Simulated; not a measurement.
C5H8 (`C#CCCC`). The species carries charge 0 and has multiplicity 1. The geometry is a stationary point of PBE0-D4/def2-TZVP. It is one conformer, not always the lowest.

```xyz
13

C     0.766   -0.573    2.863
C     0.642   -0.090    1.771
C     0.473    0.469    0.442
C    -0.424   -0.381   -0.459
C    -0.582    0.227   -1.840
H     0.880   -0.996    3.833
H     1.458    0.586   -0.026
H     0.056    1.479    0.528
H    -1.400   -0.493    0.021
H     0.001   -1.386   -0.532
H    -1.225   -0.390   -2.472
H    -1.028    1.224   -1.786
H     0.384    0.324   -2.343
```

**Question.** What is the dipole moment at ωB97M-V/def2-TZVPP? (Best estimate.)

**Answer.** The calculation gave: 0.86 D, with components (-0.22, 0.17, -0.82) D in this frame, pointing from negative to positive charge.

**Question.** And with PBE, r2SCAN, B3LYP? (Estimate.)

**Answer.** The program gave: PBE 0.93 D, r2SCAN 0.95 D, B3LYP 0.89 D.

**Question.** Give the Mulliken charges with ωB97M-V, r2SCAN, B3LYP in def2-TZVPP. (An estimate is asked.)

**Answer.** The calculation gave: 
```tsv
atom	ωB97M-V	r2SCAN	B3LYP
C1	0.04	0.18	0.14
C2	-0.33	-0.38	-0.42
C3	-0.22	-0.21	-0.20
C4	-0.12	0.06	-0.04
C5	-0.32	-0.17	-0.27
H6	0.24	0.23	0.25
H7	0.11	0.05	0.08
H8	0.11	0.05	0.08
H9	0.09	0.03	0.07
H10	0.09	0.03	0.07
H11	0.11	0.05	0.09
H12	0.10	0.04	0.07
H13	0.10	0.04	0.07
```

B3LYP here is the variant with VWN-RPA as its local correlation; programs differ in this.

Wall times of runs on this molecule (13 atoms): PBE0-D4/def2-TZVPP single point, 2.7 s; B97M-V/def2-TZVPP single point, 9 s; wB97M-V/def2-TZVPP single point, 11 s; PBE0-D4/def2-TZVP relaxation, 19 s; PBE0-D4/def2-TZVP vibrational analysis, 2.6 min. They ran on 4 threads of Arm Neoverse V1. The hosts were shared, so the times are rough. The program was a development build.
